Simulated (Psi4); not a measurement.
# C2H5O− (ethanolate): BHLYP/def2-SVPD

What is the energy change on altering one bond length of C2H5O− (ethanolate) at BHLYP/def2-SVPD? 

The calculation is run with Psi4 1.11.

2 further runs of the same task are left out: 2 set aside as unsound or not needed. Runs told in other sessions of the task aren't counted.

### 1 The structure to begin with

C2H5O− has 8 atoms, charge -1, and is taken as a singlet. As SMILES, `CC[O-]`. The coordinates come from a PBE0-D4/def2-TZVPD relaxation.

Bond lengths: C1–C2 1.548 Å, C2–O3 1.325 Å, C1–H4 1.103 Å, C1–H5 1.097 Å, C1–H6 1.097 Å, C2–H7 1.138 Å, C2–H8 1.138 Å. Some angles: C1–C2–O3 114.4°, C1–C2–H7 104.5°, C1–C2–H8 104.5°, O3–C2–H7 114.8°, O3–C2–H8 114.8°, C2–C1–H4 112.2°, C2–C1–H5 109.5°, C2–C1–H6 109.5°, H7–C2–H8 102.5°, H4–C1–H5 108.9°.

### 2 Energy and forces at BHLYP/def2-SVPD

c2h5o.dat reads:

```
memory 2.2 GB

molecule molecule1 {
  -1 1
  C     -0.83276451     1.08865232    -0.48756824
  C      0.86094033    -1.08428706     0.49501376
  O      3.20584478    -0.39848655     1.04549098
  H     -2.76610551     0.44289511    -0.92371703
  H      0.00642507     1.90240619    -2.19924437
  H     -0.93104916     2.59026650     0.93787108
  H      0.69819711    -2.61536206    -1.00595791
  H     -0.24146920    -1.92612225     2.13807393
  units au
  symmetry c1
  no_reorient
  no_com
}

set {
  reference            rks
  puream               true
  e_convergence        1e-09
  d_convergence        1e-08
  scf_type             pk
  dft_radial_points    99
  dft_spherical_points 590
}

result, w = gradient('bhhlyp/def2-SVPD', return_wfn=True)
oeprop(w, 'MULLIKEN_CHARGES', 'QUADRUPOLE', 'LOWDIN_CHARGES', title='BHHLYP')
print_variables()
```

Launch:

```
$ psi4 -n 1 c2h5o.dat c2h5o.out
```

c2h5o.out:

```text
[...]
  Running in c1 symmetry.
[...]
  Nuclear repulsion =   74.411617366129448
[...]
  Multiplicity = 1
[...]
  Nalpha       = 13
  Nbeta        = 13
[...]
    Number of basis functions: 103
[...]
   @RKS iter   1:  -153.86411082570672   -3.37508e-01   8.04610e-03 DIIS/ADIIS
[...]
   @RKS iter  12:  -154.22258822887918   -1.07150e-11   4.80989e-09 DIIS
[...]
    Orbital Energies [Eh]
    ---------------------
    Doubly Occupied:
       1A    -19.352771     2A    -10.412163     3A    -10.390368
       4A     -0.815008     5A     -0.616903     6A     -0.448084
       7A     -0.312961     8A     -0.292743     9A     -0.235321
      10A     -0.215820    11A     -0.191790    12A     -0.035084
      13A     -0.032191
[...]
  @RKS Final Energy:  -154.22258822887918
   => Energetics <=
    Nuclear Repulsion Energy =             74.4116173661294482
    One-Electron Energy =                -362.5560215289316943
    Two-Electron Energy =                 145.0562051735797127
    DFT Exchange-Correlation Energy =     -11.1343892396566684
    Empirical Dispersion Energy =           0.0000000000000000
    VV10 Nonlocal Energy =                  0.0000000000000000
    Total Energy =                       -154.2225882288791752
[...]
  -Total Gradient:
     Atom            X                  Y                   Z
    ------   -----------------  -----------------  -----------------
       1       -0.000989585212     0.000199044184    -0.000348205292
       2        0.002573033390     0.001053728356     0.000536814116
       3        0.002325250617     0.001149233542     0.000442914273
       4       -0.001080469006    -0.000400203170    -0.000234473148
       5        0.000537644998     0.000340337348    -0.000584261799
       6        0.000184905996     0.000605615737     0.000600433319
       7       -0.001065743141    -0.001989343722    -0.002574367733
       8       -0.002481864816    -0.000953741187     0.002161070458
[...]
 Multipole Moments:
 ------------------------------------------------------------------------------------
     Multipole            Electronic (a.u.)      Nuclear  (a.u.)        Total (a.u.)
 ------------------------------------------------------------------------------------
 L = 1.  Multiply by 2.5417464519 to convert [e a0] to [Debye]
 Dipole X            :        -25.0731679           22.5818115           -2.4913565
 Dipole Y            :          3.1212466           -2.7676174            0.3536292
 Dipole Z            :         -8.1777518            7.3556267           -0.8221251
 Magnitude           :                                                    2.6472250
 L = 2.  Multiply by 1.3450342976 to convert [e a0^2] to [Debye ang]
 Quadrupole XX       :       -128.0382992           99.8918360          -28.1464632
 Quadrupole XY       :         27.4629718          -26.2459491            1.2170228
[...]
  Mulliken Charges: (a.u.)
   Center  Symbol    Alpha    Beta     Spin     Total
       1     C     2.92994  2.92994  0.00000  0.14011
       2     C     2.91368  2.91368  0.00000  0.17263
       3     O     4.45389  4.45389  0.00000 -0.90777
       4     H     0.51340  0.51340  0.00000 -0.02679
       5     H     0.53425  0.53425  0.00000 -0.06849
       6     H     0.53423  0.53423  0.00000 -0.06846
       7     H     0.56031  0.56031  0.00000 -0.12062
       8     H     0.56031  0.56031  0.00000 -0.12061
   Total alpha = 13.00000, Total beta = 13.00000, Total charge = -1.00000
[...]
```

Wall time 33 s (1 thread of AMD EPYC 7R43 (Zen 3), shared host); peak memory 1.1 GiB.

### 3 The distorted shape: a single-point energy at BHLYP/def2-SVPD

c2h5o.in reads:

```
memory 2.2 GB

molecule {
  -1 1
  C     -1.157672     1.495955    -0.673964
  C      0.455590    -0.573780     0.261950
  O      1.696460    -0.210870     0.553250
  H     -2.180752     1.154235    -0.904764
  H     -0.713592     1.926575    -1.579744
  H     -1.209682     2.290575     0.080346
  H      0.369470    -1.383990    -0.532330
  H     -0.127780    -1.019260     1.131420
  symmetry c1
  no_reorient
  no_com
}

set basis def2-SVPD
set reference rks
set puream true
set e_convergence 1e-09
set d_convergence 1e-08
set scf_type pk
set dft_radial_points 99
set dft_spherical_points 590

e, wfn = energy('bhhlyp', return_wfn=True)
print_variables()
```

Launch:

```
$ psi4 c2h5o.in c2h5o.out -n 1
```

c2h5o.out:

```text
[...]
  Running in c1 symmetry.
[...]
  Nuclear repulsion =   61.494023695761584
[...]
  Multiplicity = 1
[...]
  Nalpha       = 13
  Nbeta        = 13
[...]
    Number of basis functions: 103
[...]
   @RKS iter   1:  -153.82068855636382   -9.16718e-01   7.38655e-03 ADIIS/DIIS
[...]
   @RKS iter  12:  -154.12038984033504   -2.01794e-12   2.22084e-09 DIIS
[...]
    Orbital Energies [Eh]
    ---------------------
    Doubly Occupied:
       1A    -19.461638     2A    -10.502285     3A    -10.366050
       4A     -0.890670     5A     -0.534960     6A     -0.506502
       7A     -0.316943     8A     -0.285274     9A     -0.238120
      10A     -0.235242    11A     -0.204306    12A     -0.112105
      13A     -0.024997
[...]
  @RKS Final Energy:  -154.12038984033504
   => Energetics <=
    Nuclear Repulsion Energy =             61.4940236957615838
    One-Electron Energy =                -335.9374264291615191
    Two-Electron Energy =                 131.3463487203030127
    DFT Exchange-Correlation Energy =     -11.0233358272381228
    Empirical Dispersion Energy =           0.0000000000000000
    VV10 Nonlocal Energy =                  0.0000000000000000
    Total Energy =                       -154.1203898403350365
[...]
 Multipole Moments:
 ------------------------------------------------------------------------------------
     Multipole            Electronic (a.u.)      Nuclear  (a.u.)        Total (a.u.)
 ------------------------------------------------------------------------------------
 L = 1.  Multiply by 2.5417464519 to convert [e a0] to [Debye]
 Dipole X            :        -11.0706118           10.3875448           -0.6830669
 Dipole Y            :        -14.2305662           12.8770190           -1.3535472
 Dipole Z            :         -0.1886854            0.2812744            0.0925890
 Magnitude           :                                                    1.5189613
[...]
```

Wall time 25 s (1 thread of AMD EPYC 7R43 (Zen 3), shared host); peak memory 1 GiB.

### 4 Results

Level: BHLYP/def2-SVPD.

| quantity | value |
| --- | --- |
| first shape: total energy | -154.22259 Eh |
| first shape: HOMO energy | -0.88 eV |
| first shape: LUMO energy | 5.50 eV |
| first shape: HOMO–LUMO gap (to an unbound level, set by the basis) | 6.37 eV |
| first shape: largest force on an atom | 0.176 eV/Å |
| distorted shape: total energy | -154.12039 Eh |
| distorted shape: HOMO energy | -0.68 eV |
| distorted shape: LUMO energy | 4.74 eV |
| distorted shape: HOMO–LUMO gap (to an unbound level, set by the basis) | 5.42 eV |
| energy change with the C1–C2 bond stretched from 1.548 to 2.786 Å | 2.781 eV |

In words: With the C1–C2 bond stretched from 1.548 to 2.786 Å the energy rises by 2.78 eV (64 kcal/mol). The first shape isn't relaxed at this level, so the change isn't measured from a minimum. With no_com the log's rotational constants are taken about the origin, not the centre of mass, so they aren't the molecule's. Mulliken charges (first shape) run from -0.91 on O3 to +0.17 on C2; in a basis this large or diffuse they mean little.
